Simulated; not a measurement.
Cubic perovskite KNbO3 (cubic high-temperature phase), treated with r²SCAN+rVV10 (PAW).

Run with plane-wave cutoff 560 eV, 8×8×8 k mesh, Fermi–Dirac smearing 0.01 eV, no spin polarisation, scalar-relativistic PAW data made under PBE.

Pressure at four volumes; x = ln(V/12.678 Å³). One pressure is withheld.

```json
[
 {"V (Å³/atom)": "11.917", "x": "-0.0619", "P (GPa)": "?"},
 {"V (Å³/atom)": "12.171", "x": "-0.0408", "P (GPa)": "8.92"},
 {"V (Å³/atom)": "12.678", "x": "0.0000", "P (GPa)": "0.00"},
 {"V (Å³/atom)": "13.438", "x": "0.0582", "P (GPa)": "-10.20"}
]
```

Task: Pass a parabola P(x) through the three rows shown, estimate the bulk modulus and its pressure derivative near zero pressure, and predict the withheld pressure.

Result: Slopes between the rows: (0.00 − (8.92))/(0.0000 − (-0.0408)) = -218.63 and (-10.20 − (0.00))/(0.0582 − (0.0000)) = -175.26 GPa. Their difference over the span 0.0990 is c = 43.37/0.0990 = 438.1 GPa, so P(x) = 8.92 + (-218.63)(x − (-0.0408)) + 438.1 (x − (-0.0408))(x − (0.0000)). At the middle row B = −dP/dx = −[-218.63 + 438.1 × 0.0408] = 200.8 GPa, and B′ = dB/dP = 2c/B = 4.4. At x = -0.0619 the parabola gives 14.11 GPa; the run gives 14.15 GPa. The Birch–Murnaghan fit to the energies at all volumes has B0 = 199 GPa and B′ = 4.5.

Note: the relaxation could not lower the start's symmetry, so the cell can be a saddle point above a distorted one.

The program is an electronic-structure code.
